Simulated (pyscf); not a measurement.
## Hydrogen abstraction: HO–SiH₂–OH + NH₂• → HO–SiH•–OH + NH₃

Gas phase, doublet surface, charge 0. Bonds broken: Si1–H4. Bonds formed: H4–N8. Single points on ωB97X-D3(BJ)/def2-SVP structures (PySCF, gas phase).

Transition state (Å):

```xyz
10

Si    -0.5693    -0.8217     0.2110
O     -0.8441     0.4610     1.2296
O      1.0641    -0.8640    -0.1273
H     -1.4278    -0.4099    -1.0797
H     -0.9560    -2.1327     0.8279
H     -0.2984     0.5210     2.0212
H      1.4542    -1.7187    -0.3351
N     -1.8033     0.6478    -1.9908
H     -0.8446     0.8895    -2.2861
H     -1.9929     1.3503    -1.2595
```

One imaginary mode, 1157i cm⁻¹; descent along it reached the two sides named.

```json
[
 {"bond": "Si1–H4", "change": "breaks", "reactant side (Å)": "1.478", "saddle": "1.604", "product side": "3.2"},
 {"bond": "H4–N8", "change": "forms", "reactant side (Å)": "4.5", "saddle": "1.446", "product side": "1.020"}
]
```

Electronic energies relative to the separated reactants (kcal/mol):

```tsv
level	barrier	reaction energy	reverse barrier
ωB97X-D3(BJ)/def2-TZVP	5.9	-13.5	19.4
PBE/def2-TZVP	-2.0	-20.0	18.0
r²SCAN/def2-TZVP	2.3	-15.5	17.8
B3LYP-D3(BJ)/def2-TZVP	3.5	-14.6	18.1
PBE0-D3(BJ)/def2-TZVP	2.5	-16.6	19.0
M06-2X/def2-TZVP	6.2	-16.8	22.9
ωB97M-D3(BJ)/def2-TZVP	6.6	-13.8	20.3
HF/def2-TZVP	24.5	-1.6	26.0
```

With ωB97M-D3(BJ)/def2-TZVP energies and thermal terms (ideal gas, 1 atm, RRHO with modes under 100 cm⁻¹ raised to 100, one conformer, R ln 2 for chiral ones without a mode under 150 cm⁻¹), in kcal/mol:

```csv
T (K),ΔH‡,ΔG‡,ΔH,ΔG
298,6.4,15.2,-10.5,-11.3
600,6.9,23.9,-10.7,-12.1
900,7.6,32.3,-11.1,-12.7
1200,8.3,40.4,-11.4,-13.1
```

At PBE the saddle lies under the separated reactants, which points to a path from their complex (located at ωB97X-D3(BJ) alone). The same reactants have a lower exit, to H₂N–SiH(OH)–OH + H• (barrier -2.5 kcal/mol at ωB97M-D3(BJ)/def2-TZVP, against +6.6 kcal/mol here). One saddle was located; it need not be the lowest between these sides. The angle at the transferred H is 147°.
